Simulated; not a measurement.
# C3H5FO: rigid torsion scan in Python

The task is a rigid torsion scan, for C3H5FO.

Computed with an electronic-structure code, driven from Python. Level of theory: PBE0/6-31G*.

## Step 1: Starting point

Bond lengths: O1–C2 1.437 Å, C2–C3 1.504 Å, C2–C4 1.500 Å, C3–C4 1.494 Å, C4–F5 1.384 Å, O1–H6 0.976 Å, C2–H7 1.084 Å, C3–H8 1.082 Å, C3–H9 1.083 Å, C4–H10 1.078 Å. Angles (14 of 19 angles, heavy atoms first): O1–C2–C3 115.4°, O1–C2–C4 116.3°, C3–C2–C4 59.7°, C2–C3–C4 60.0°, C2–C4–C3 60.3°, C2–C4–F5 116.9°, C3–C4–F5 117.3°, O1–C2–H7 117.5°, C3–C2–H7 117.4°, C4–C2–H7 117.8°, C2–O1–H6 110.7°, C2–C3–H8 117.8°, C2–C3–H9 118.2°, C4–C3–H8 118.0°.

The script holds or builds the structure itself.

## Step 2: The code

c3h5fo_torsion.py reads:

```python
import logging
import sys
import warnings

import dft as az
from ase import Atoms

logging.basicConfig(stream=sys.stdout, format="[%(levelname)s] %(message)s")
log = logging.getLogger("dft_job")
log.setLevel(logging.INFO)

warnings.simplefilter("ignore", az.DeckWarning)

atoms = Atoms(["O", "C", "C", "C", "F", "H", "H", "H", "H", "H"], positions=[
    [1.4949, -0.6188, -0.7349],
    [0.4811, -0.5694, 0.2828],
    [-0.9232, -0.3639, -0.2142],
    [-0.2046, 0.7503, 0.4753],
    [0.2336, 1.8041, -0.3081],
    [1.6082, 0.2559, -1.1525],
    [0.6153, -1.2006, 1.1543],
    [-1.7245, -0.8583, 0.3198],
    [-1.081, -0.2768, -1.2819],
    [-0.4999, 1.0775, 1.4595],
])

first = (
    az.Crystal.molecule_from_ase(atoms).calculation()
    .basis(gaussian="6-31G*")
    .functional("pbe0")
    .relax(force_tolerance=0.02, max_steps=80)
)
atoms.positions = first.run().report["positions_ang"]

start = atoms.get_dihedral(2, 1, 0, 5)
energies = {}
for turn in range(0, 360, 40):
    turned = atoms.copy()
    turned.set_dihedral(2, 1, 0, 5, start + turn, indices=[0, 5])
    model = (
        az.Crystal.molecule_from_ase(turned).calculation()
        .basis(gaussian="6-31G*")
        .functional("pbe0")
    )
    energies[round((start + turn) % 360)] = model.run().report["free_energy_ev"]
floor = min(energies.values())
log.info("dihedral C2-C1-O0-H5 (deg)   E - E(min) (eV)")
for angle, e in sorted(energies.items()):
    log.info(f"{angle:8d} {(e - floor):14.3f}  " + "#" * int(30 * (e - floor) / max(max(energies.values()) - floor, 1e-9)))
```

## Step 3: The calls as engine input

The package turns the script's settings into the engine's input (first run):

```yaml
crystal:
  periodic: [false, false, false]
  atoms:
    - { symbol: O, position_ang: [1.4949, -0.6188, -0.7349] }
    - { symbol: C, position_ang: [0.4811, -0.5694, 0.2828] }
    - { symbol: C, position_ang: [-0.9232, -0.3639, -0.2142] }
    - { symbol: C, position_ang: [-0.2046, 0.7503, 0.4753] }
    - { symbol: F, position_ang: [0.2336, 1.8041, -0.3081] }
    - { symbol: H, position_ang: [1.6082, 0.2559, -1.1525] }
    - { symbol: H, position_ang: [0.6153, -1.2006, 1.1543] }
    - { symbol: H, position_ang: [-1.7245, -0.8583, 0.3198] }
    - { symbol: H, position_ang: [-1.081, -0.2768, -1.2819] }
    - { symbol: H, position_ang: [-0.4999, 1.0775, 1.4595] }
basis:
  gaussian:
    orbitals: "6-31G*"
hamiltonian:
  xc: pbe0
relax:
  f_tol: 0.02
  max_steps: 80
```

## Step 4: Running it

The run is started by

```sh
python c3h5fo_torsion.py
```

Output:

```text
[INFO] dihedral C2-C1-O0-H5 (deg)   E - E(min) (eV)
[INFO]       37          0.075  ##########
[INFO]       77          0.000
[INFO]      117          0.045  ######
[INFO]      157          0.116  ################
[INFO]      197          0.214  ##############################
[INFO]      237          0.203  ############################
[INFO]      277          0.123  #################
[INFO]      317          0.133  ##################
[INFO]      357          0.157  #####################
```

It took 46 s on 1 thread of Arm Neoverse V1, shared host; peak memory 0.22 GiB.

## Step 5: How the relaxation of run 0 went

The steps of the relaxation:

| step | E - E(step 1) (eV) | largest force component (eV/Å) |
| --- | --- | --- |
| 1 | 0.0000 | 1.9791 |
| 2 | -0.1239 | 0.4972 |
| 3 | -0.1375 | 0.1718 |
| 4 | -0.1390 | 0.0442 |
| 5 | -0.1393 | 0.0249 |
| 6 | -0.1394 | 0.0051 |

Step 1 is the start.

Before: Bond lengths: O1–C2 1.437 Å, C2–C3 1.504 Å, C2–C4 1.500 Å, C3–C4 1.494 Å, C4–F5 1.384 Å, O1–H6 0.976 Å, C2–H7 1.084 Å, C3–H8 1.082 Å, C3–H9 1.083 Å, C4–H10 1.078 Å. Angles (14 of 19 angles, heavy atoms first): O1–C2–C3 115.4°, O1–C2–C4 116.3°, C3–C2–C4 59.7°, C2–C3–C4 60.0°, C2–C4–C3 60.3°, C2–C4–F5 116.9°, C3–C4–F5 117.3°, O1–C2–H7 117.5°, C3–C2–H7 117.4°, C4–C2–H7 117.8°, C2–O1–H6 110.7°, C2–C3–H8 117.8°, C2–C3–H9 118.2°, C4–C3–H8 118.0°.

After: Bond lengths: O1–C2 1.388 Å, C2–C3 1.513 Å, C2–C4 1.493 Å, C3–C4 1.494 Å, C4–F5 1.375 Å, O1–H6 0.969 Å, C2–H7 1.088 Å, C3–H8 1.087 Å, C3–H9 1.086 Å, C4–H10 1.086 Å. Angles (14 of 19 angles, heavy atoms first): O1–C2–C3 119.3°, O1–C2–C4 117.5°, C3–C2–C4 59.6°, C2–C3–C4 59.5°, C2–C4–C3 60.9°, C2–C4–F5 113.8°, C3–C4–F5 116.7°, O1–C2–H7 112.9°, C3–C2–H7 118.7°, C4–C2–H7 119.1°, C2–O1–H6 106.4°, C2–C3–H8 119.8°, C2–C3–H9 115.7°, C4–C3–H8 118.5°.

Run 0 is this relaxation; the runs after it count from 1.

## Step 6: The runs side by side

One row for each of the 9 runs:

```tsv
run	turn (°)	energy from run 1 (eV)	SCF cycles	CPU time (s)
1	0	0.0000	17	2.3
2	40	0.0449	17	2.3
3	80	0.1156	17	2.3
4	120	0.2136	17	2.3
5	160	0.2027	17	2.3
6	200	0.1227	17	2.3
7	240	0.1333	17	2.3
8	280	0.1565	17	2.3
9	320	0.0751	17	2.3
```

## Step 7: What came out

```
              quantity     value
         runs compared         9
       range of energy  0.214 eV
lowest point, turn (°)         0
```

What this shows: The lowest point lies at a turn of 0°, the highest 0.214 eV (20.6 kJ/mol) above it at 120°. The grid can miss the true lowest and highest points, and the rest of the molecule is held rigid. Run 0: The relaxation took 5 moves; the largest shift is 0.164 Å, of atom 6 (H). The scan is rigid and the energies are electronic, in a modest basis. With rigid groups the curve can differ much from the relaxed path, the start wasn't checked as a minimum of this torsion, and equivalent turns needn't return to the same energy.
